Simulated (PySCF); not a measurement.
# CH3AlO (SMILES [CH3][Al]=[O]): NEVPT2(2,2)/def2-SVP

What is the vertical ionisation energy of CH3AlO at NEVPT2(2,2)/def2-SVP? The job is set up through a Python script.

The calculation is run with PySCF 2.14.0.

3 further runs of the same task are left out: 1 that didn't finish, 2 set aside as unsound or not needed.

**1. Starting point**

The species is CH3AlO (6 atoms), meant as a singlet with charge 0. As SMILES, `[CH3][Al]=[O]`. Geometry: relaxed at PBE0-D4/def2-TZVP.

Bond lengths: C1–Al2 1.935 Å, Al2–O3 1.596 Å, C1–H4 1.092 Å, C1–H5 1.092 Å, C1–H6 1.092 Å. Angles: C1–Al2–O3 180.0°, Al2–C1–H4 110.5°, Al2–C1–H5 110.5°, Al2–C1–H6 110.5°, H4–C1–H5 108.4°, H4–C1–H6 108.4°, H5–C1–H6 108.4°.

**2. A single-point energy at NEVPT2(2,2)/def2-SVP**

The input, run.py:

```python
import numpy
from pyscf import gto, scf, mp, mcscf, mrpt

system = gto.M(
    atom=[
    ('C', (-0.412500, 0.498200, -0.315400)),
    ('Al', (0.696700, -0.841400, 0.532500)),
    ('O', (1.611700, -1.946300, 1.232100)),
    ('H', (0.065200, 1.479100, -0.263900)),
    ('H', (-1.383600, 0.560900, 0.180800)),
    ('H', (-0.577400, 0.249400, -1.366100)),
],
    spin=0,
    verbose=3,
    basis='def2-svp',
    max_memory=1860,
)

myscf = scf.RHF(system)
myscf.conv_tol = 1e-10
myscf.kernel()
if not myscf.converged:
    myscf = myscf.newton().run(myscf.mo_coeff, myscf.mo_occ)

pt = mp.MP2(scf.addons.convert_to_uhf(myscf)).run()
noons, natorbs = mcscf.addons.make_natural_orbitals(pt)
print('natural occupations', numpy.round(noons[:40], 4))
cas = mcscf.CASSCF(myscf, 2, 2)
cas.fix_spin_(ss=0.0)
cas.natorb = True
cas.kernel(natorbs)
e_pt2 = mrpt.NEVPT(cas).kernel()
etot = cas.e_tot + e_pt2
print('Final energy', etot)
```

Started as:

```console
$ OMP_NUM_THREADS=1 python run.py
```

Output:

```text
converged SCF energy = -356.200894180291
E(UMP2) = -356.622856076651  E_corr = -0.42196189635949
E(SCS-UMP2) = -356.615220430868  E_corr = -0.414326250576515
natural occupations [2.0000e+00 1.9999e+00 1.9998e+00 1.9998e+00 1.9994e+00 1.9994e+00
 1.9994e+00 1.9834e+00 1.9814e+00 1.9679e+00 1.9679e+00 1.9628e+00
 1.9489e+00 1.9432e+00 1.9432e+00 4.8800e-02 4.8800e-02 4.5700e-02
 1.6700e-02 1.6700e-02 1.5400e-02 1.3300e-02 1.2600e-02 9.7000e-03
 9.7000e-03 8.1000e-03 6.1000e-03 6.1000e-03 4.8000e-03 4.8000e-03
 4.8000e-03 3.5000e-03 3.5000e-03 2.4000e-03 2.4000e-03 2.2000e-03
 1.8000e-03 1.2000e-03 1.2000e-03 1.1000e-03]
CASSCF energy = -356.221204631775
CASCI E = -356.221204631775  E(CI) = -1.37521338483549  S^2 = 0.0000000
Sr    (-1)',   E = 0.00000000004119
Si    (+1)',   E = -0.00000000000247
Sijrs (0)  ,   E = -0.29194436426128
Sijr  (+1) ,   E = -0.00644783015702
Srsi  (-1) ,   E = -0.03615678891555
Srs   (-2) ,   E = -0.00499572112605
Sij   (+2) ,   E = -0.00062995169279
Sir   (0)' ,   E = -0.06205780039671
Nevpt2 Energy = -0.402232456510676
Final energy -356.6234370882857
```

It took 3 s on 1 thread of Arm Neoverse V1, shared host; peak memory 0.16 GiB.

**3. The doublet cation, same level**

The input, job.py:

```python
import numpy
from pyscf import gto, scf, mp, mcscf, mrpt

mol = gto.Mole()
mol.atom = '''
C       -0.412500       0.498200      -0.315400
Al       0.696700      -0.841400       0.532500
O        1.611700      -1.946300       1.232100
H        0.065200       1.479100      -0.263900
H       -1.383600       0.560900       0.180800
H       -0.577400       0.249400      -1.366100
'''
mol.basis = 'def2-svp'
mol.charge = 1
mol.spin = 1
mol.max_memory = 1860
mol.verbose = 3
mol.build()

myscf = scf.ROHF(mol)
myscf.conv_tol = 1e-10
myscf.kernel()
if not myscf.converged:
    myscf = myscf.newton().run(myscf.mo_coeff, myscf.mo_occ)

pt = mp.MP2(scf.addons.convert_to_uhf(myscf)).run()
noons, natorbs = mcscf.addons.make_natural_orbitals(pt)
print('natural occupations', numpy.round(noons[:40], 4))
cas = mcscf.CASSCF(myscf, 2, 1)
cas.fix_spin_(ss=0.75)
cas.natorb = True
cas.kernel(natorbs)
e_pt2 = mrpt.NEVPT(cas).kernel()
etot = cas.e_tot + e_pt2
print('E = %.10f Eh' % etot)
```

Started as:

```console
$ OMP_NUM_THREADS=1 python job.py
```

Output:

```text
converged SCF energy = -355.928765596484
E(UMP2) = -356.268492455532  E_corr = -0.339726859048279
E(SCS-UMP2) = -356.267539826157  E_corr = -0.33877422967251
natural occupations [2.0000e+00 1.9999e+00 1.9998e+00 1.9998e+00 1.9994e+00 1.9994e+00
 1.9994e+00 1.9857e+00 1.9813e+00 1.9718e+00 1.9705e+00 1.9676e+00
 1.9676e+00 1.9574e+00 9.9160e-01 2.9300e-02 2.2800e-02 1.6300e-02
 1.6200e-02 1.4800e-02 1.2700e-02 1.2100e-02 1.0700e-02 9.2000e-03
 8.7000e-03 7.4000e-03 6.0000e-03 6.0000e-03 4.1000e-03 4.0000e-03
 3.5000e-03 3.1000e-03 2.8000e-03 2.1000e-03 2.0000e-03 1.9000e-03
 1.3000e-03 1.1000e-03 1.0000e-03 1.0000e-03]

WARN: Active orbitals [1] (occs = [2.15100575e-31]) are canonicalized with external orbitals

CASSCF energy = -355.928765596084
CASCI E = -355.928765596084  E(CI) = -0.879400768939433  S^2 = 0.7500000

WARN: Active orbitals [1] (occs = [-0.]) are canonicalized with external orbitals

Sr    (-1)',   E = -0.00000000012690
Si    (+1)',   E = -0.00010754082789
Sijrs (0)  ,   E = -0.26223124474360
Sijr  (+1) ,   E = -0.03107795658795
Srsi  (-1) ,   E = -0.03760246899186
Srs   (-2) ,   E = -0.00000000000000
Sij   (+2) ,   E = -0.00207005921323
Sir   (0)' ,   E = -0.00900472016646
Nevpt2 Energy = -0.342093990657885
E = -356.2708595867 Eh
```

Run time: 2.1 s. Hardware: 1 thread of Arm Neoverse V1, shared host; peak memory 0.16 GiB.

**4. Results**

Level: NEVPT2(2,2)/def2-SVP.

| quantity | value |
| --- | --- |
| singlet CH3AlO: total energy | -356.62344 Eh |
| singlet CH3AlO: dipole moment (Hartree–Fock density) | 6.17 D |
| singlet CH3AlO: HOMO energy (Hartree–Fock orbitals) | -10.44 eV |
| singlet CH3AlO: LUMO energy (Hartree–Fock orbitals) | 1.38 eV |
| singlet CH3AlO: HOMO–LUMO gap (Hartree–Fock orbitals) | 11.81 eV |
| doublet cation: total energy | -356.27086 Eh |
| vertical ionisation energy (to the doublet cation) | 9.594 eV |

In words: The vertical ionisation energy comes to 9.59 eV (926 kJ/mol).
